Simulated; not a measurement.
Consider the cleavage of the P–B bond: `CBP` + `N=C(O)O` → `OC(O)=NP` + `BC`.

Isolated molecules relaxed with PBE0-D4/def2-TZVP; ΔE leaves out vibrations. CCSD(T)/CBS is the MP2 limit (def2-TZVPP, def2-QZVPP) plus CCSD(T) − MP2 in def2-TZVPP, frozen cores. This one scheme is used for every species. DFT in def2-TZVPP. HSE06 is defined as in plane-wave codes. Each species was taken in one conformer, which may not be the lowest.

Problem. Is it downhill or uphill in electronic energy at CCSD(T)/CBS, and by how much? (Estimate.)

Solution. The program gave: Uphill: ΔE = +45.9 kJ/mol.

Problem. What do these levels give: PBE-D4, r2SCANh-D4, HSE06-D4, BHLYP-D4, B2PLYP, PBE-QIDH, r2SCAN, HSE06, CCSD/def2-SVP, HF/def2-TZVPP, SCS-MP2/def2-TZVPP, SCS-MP2/def2-QZVPP? (Estimate.)

Solution. The program gave: PBE-D4 51.0, r2SCANh-D4 48.1, HSE06-D4 48.5, BHLYP-D4 38.5, B2PLYP 42.9, PBE-QIDH 44.9, r2SCAN 49.1, HSE06 49.5, CCSD/def2-SVP 58.7, HF/def2-TZVPP 33.7, SCS-MP2/def2-TZVPP 38.8, SCS-MP2/def2-QZVPP 38.4 kJ/mol.

Largest T1 diagnostic among the species: 0.015.

In def2-TZVPP, CCSD(T) changes the Hartree–Fock value by +12.6 kJ/mol (the triples alone add +0.1 kJ/mol) and MP2 changes it by +8.4 kJ/mol. From BLYP to BHLYP (50 % exact exchange), in def2-TZVPP and without D4, ΔE moves by −6.4 kJ/mol.

Wall times of runs on species here (7 to 9 atoms): CCSD(T)/def2-SVP single point (4 runs), 0.81 to 7.5 s each; PBE0-D4/def2-TZVP vibrational analysis (4 runs), 38 s to 3.4 min each. They ran on 2 threads of various Arm Neoverse and Intel Xeon processors (where recorded). Some hosts were shared with other jobs. The program was a development build.
